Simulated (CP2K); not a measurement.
**SiN2H6 (SMILES NN[SiH3]): GFN2-xTB**

What is the vertical electron affinity of SiN2H6 at GFN2-xTB? 

Program for the calculation: CP2K 2026.2.

6 further runs of the same task are left out: 2 that didn't finish, 4 set aside as unsound or not needed. Runs told in other sessions of the task aren't counted.

## Step 1: Starting point

The species is SiN2H6 (9 atoms), meant as a singlet with charge 0. As SMILES, `NN[SiH3]`. The coordinates come from a PBE0-D4/def2-TZVP relaxation. This is one conformer, not always the lowest.

Bond lengths: N1–N2 1.407 Å, N2–Si3 1.714 Å, N1–H4 1.014 Å, N1–H5 1.013 Å, N2–H6 1.005 Å, Si3–H7 1.494 Å, Si3–H8 1.491 Å, Si3–H9 1.486 Å. Some angles: N1–N2–Si3 123.5°, N1–N2–H6 112.1°, Si3–N2–H6 123.5°, N2–N1–H4 110.8°, N2–N1–H5 110.1°, N2–Si3–H7 112.3°, N2–Si3–H8 110.9°, N2–Si3–H9 107.1°, H4–N1–H5 108.5°, H7–Si3–H8 106.4°.

## Step 2: The energy at GFN2-xTB

Contents of gas.inp:

```
&FORCE_EVAL
   METHOD Quickstep
   &DFT
      &QS
         METHOD XTB
         EPS_DEFAULT 1.0E-10
         &XTB
            GFN_TYPE TBLITE
            &TBLITE
               METHOD GFN2
            &END TBLITE
            CHECK_ATOMIC_CHARGES F
         &END XTB
      &END QS
      &POISSON
         PERIODIC NONE
         POISSON_SOLVER ANALYTIC
      &END POISSON
      &SCF
         SCF_GUESS ATOMIC
         EPS_SCF 1.0E-06
         MAX_SCF 150
         ADDED_MOS 2
         &DIAGONALIZATION
            ALGORITHM STANDARD
         &END DIAGONALIZATION
         &MIXING
            METHOD DIRECT_P_MIXING
            ALPHA 0.4
         &END MIXING
         &SMEAR ON
            METHOD FERMI_DIRAC
            ELECTRONIC_TEMPERATURE [K] 300
         &END SMEAR
      &END SCF
      &PRINT
         &MOMENTS
            PERIODIC F
            REFERENCE COM
            MAX_MOMENT 1
         &END MOMENTS
         &MO ON
            ENERGIES T
            OCCUPATION_NUMBERS T
            NDIGITS 6
            &EACH
               QS_SCF 0
            &END EACH
            ADD_LAST NUMERIC
         &END MO
         &HIRSHFELD OFF
         &END HIRSHFELD
      &END PRINT
   &END DFT
   &SUBSYS
      &CELL
         ABC 19 19.5 20
         PERIODIC NONE
      &END CELL
      &COORD
         N      8.721850    10.854000     8.564150
         N      8.995150    10.637200     9.926950
         Si     9.689050     9.192400    10.534750
         H      9.548550    10.690300     7.999750
         H      7.990150    10.226600     8.251650
         H      8.903150    11.478300    10.469050
         H     11.009850     8.889000     9.906850
         H      8.810850     8.021700    10.251750
         H      9.857150     9.371700    12.000250
      &END COORD
   &END SUBSYS
&END FORCE_EVAL

&GLOBAL
   PROJECT gas
   RUN_TYPE ENERGY
   PRINT_LEVEL MEDIUM
&END GLOBAL
```

Command:

```sh
$ OMP_NUM_THREADS=1 cp2k.psmp -i gas.inp -o gas.out
```

Output:

```text
CP2K| version string:                                       CP2K version 2026.2
[...]
 GLOBAL| Method name                                                        CP2K
[...]
 GLOBAL| Run type                                                         ENERGY
[...]
                             - Atoms:                                          9
[...]
                             - Spherical basis functions:                     23
[...]
 Number of electrons:                                                         20
[...]
  *** SCF run converged in    17 steps ***
[...]
  Fermi energy:                                                -0.20411805759239
[...]
 TB_DIPOLE| Moment [Debye]          0.00049619      -0.02639855      -0.26333755
 TB_DIPOLE| Derivative [a.u.]       0.00000000       0.00000000       0.00000000
[...]
 ENERGY| Total FORCE_EVAL ( QS ) energy [hartree]            -10.603661681881473
[...]
```

It took 0.78 s on 1 thread of Intel Xeon 6975P-C (Granite Rapids), shared host; peak memory 0.19 GiB.

## Step 3: The doublet anion, same level

Contents of mol.inp:

```
&GLOBAL
  PROJECT mol
  RUN_TYPE ENERGY
  PRINT_LEVEL MEDIUM
&END GLOBAL

&FORCE_EVAL
  METHOD QS
  &DFT
    CHARGE -1
    MULTIPLICITY 2
    LSD T
    &QS
      METHOD XTB
      EPS_DEFAULT 1.0E-10
      &XTB
        GFN_TYPE TBLITE
        &TBLITE
          METHOD GFN2
        &END TBLITE
        CHECK_ATOMIC_CHARGES F
      &END XTB
    &END QS
    &POISSON
      PERIODIC NONE
      POISSON_SOLVER ANALYTIC
    &END POISSON
    &SCF
      SCF_GUESS ATOMIC
      EPS_SCF 1.0E-06
      MAX_SCF 150
      ADDED_MOS 2
      &DIAGONALIZATION
        ALGORITHM STANDARD
      &END DIAGONALIZATION
      &MIXING
        METHOD DIRECT_P_MIXING
        ALPHA 0.4
      &END MIXING
      &SMEAR ON
        METHOD FERMI_DIRAC
        ELECTRONIC_TEMPERATURE [K] 300
        FIXED_MAGNETIC_MOMENT 1.0
      &END SMEAR
    &END SCF
    # extra output
    &PRINT
      &MOMENTS
        PERIODIC F
        REFERENCE COM
        MAX_MOMENT 1
      &END MOMENTS
      &MO ON
        ENERGIES T
        OCCUPATION_NUMBERS T
        NDIGITS 6
        &EACH
          QS_SCF 0
        &END EACH
        ADD_LAST NUMERIC
      &END MO
      &HIRSHFELD OFF
      &END HIRSHFELD
    &END PRINT
  &END DFT
  &SUBSYS
    &CELL
      ABC 19 19.5 20
      PERIODIC NONE
    &END CELL
    &COORD
      N      8.721850    10.854000     8.564150
      N      8.995150    10.637200     9.926950
      Si     9.689050     9.192400    10.534750
      H      9.548550    10.690300     7.999750
      H      7.990150    10.226600     8.251650
      H      8.903150    11.478300    10.469050
      H     11.009850     8.889000     9.906850
      H      8.810850     8.021700    10.251750
      H      9.857150     9.371700    12.000250
    &END COORD
  &END SUBSYS
&END FORCE_EVAL
```

Command:

```sh
$ OMP_NUM_THREADS=1 cp2k.psmp mol.inp > mol.out
```

Output:

```text
CP2K| version string:                                       CP2K version 2026.2
[...]
 GLOBAL| Method name                                                        CP2K
[...]
 GLOBAL| Run type                                                         ENERGY
[...]
                             - Atoms:                                          9
[...]
                             - Spherical basis functions:                     23
[...]
 Number of electrons:                                                         11
[...]
  *** SCF run converged in    16 steps ***
[...]
  Fermi energy:                                                 0.07799858213590
[...]
 TB_DIPOLE| Moment [Debye]         -1.15446433       2.01665540      -2.10252669
 TB_DIPOLE| Derivative [a.u.]       0.00000000       0.00000000       0.00000000
[...]
 ENERGY| Total FORCE_EVAL ( QS ) energy [hartree]            -10.648931298080896
[...]
```

It took 0.79 s on 1 thread of Intel Xeon 6975P-C (Granite Rapids), shared host; peak memory 0.19 GiB.

## Step 4: Summary of results

Level: GFN2-xTB.

```
                                                 quantity          value
                             singlet SiN2H6: total energy   -10.60366 Eh
singlet SiN2H6: dipole moment (from atomic charges alone)         0.26 D
                              singlet SiN2H6: HOMO energy      -10.05 eV
                              singlet SiN2H6: LUMO energy       -4.66 eV
                            singlet SiN2H6: HOMO–LUMO gap        5.39 eV
                        singlet SiN2H6: dispersion energy  -10.99 kJ/mol
                              doublet anion: total energy   -10.64893 Eh
        doublet anion: HOMO energy (highest over α and β)        2.15 eV
         doublet anion: LUMO energy (lowest over α and β)        2.62 eV
                         doublet anion: dispersion energy  -16.69 kJ/mol
        vertical electron affinity (to the doublet anion)       1.232 eV
```

A minimal valence basis can't be trusted even for the sign of an electron affinity. xTB total energies overstate such differences by several eV unless an empirical shift is taken off; none is applied here. The dipole (singlet SiN2H6) comes from point charges on the atoms alone, without atomic dipoles, so it is partial. The HOMO (doublet anion) lies at positive energy, 2.15 eV: the electron is unbound at this level or held by a compact basis; values depend on the basis.
